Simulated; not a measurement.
Input (FCI/STO-3G):

Input:
```yaml
crystal:
  periodic: [false, false, false]
  atoms:
    - {symbol: B, position_ang: [-0.12810609, -0.40560462, -0.23822049]}
    - {symbol: Cl, position_ang: [1.71467412, -0.21731930, -0.45425558]}
    - {symbol: Cl, position_ang: [-0.60316472, -0.66066942, 1.54705895]}
    - {symbol: Cl, position_ang: [-1.07383114, 0.99728420, -1.02273852]}
basis:
  gaussian:
    orbitals: STO-3G
total_charge: -1
magnetization: {spin_polarized: true, initial_magnetization: 1}
correlation: {method: fci, electrons: outside_noble_gas}
```

Output:

```
Functional definition: HF
integrals: 0.01 GiB planned
570 factors; integrals over basis functions are off by at most 3.8e-8 eV
mean field: 0.13 GiB planned
mean field evaluation 1: about -37770.9334 eV, gradient 1.5e1 eV
mean field evaluation 2: about -37771.0214 eV, gradient 1.5e1 eV
mean field evaluation 4: about -37773.7134 eV, gradient 2.2e0 eV
mean field evaluation 8: about -37773.8526 eV, gradient 2.9e-2 eV
mean field -37773.85263007 eV, -1388.1634801180 hartree, gradient 1.7e-6 eV, S^2 0.753543; 0 other end points of the search recorded, 0 dependent functions left out
mean field evaluation 16: about -37773.8332 eV, gradient 1.4e-1 eV
16 core orbitals not correlated
reference -37773.83320869 eV, -1388.1627663955 hartree; 13, 12 occupied and 3, 4 virtual orbitals, 570 factors
configuration interaction: 0.32 GiB planned
state -37775.16773292 eV, -1388.2118092563 hartree
Total energy: -37775.16773292 eV, -1388.2118092563 hartree
```
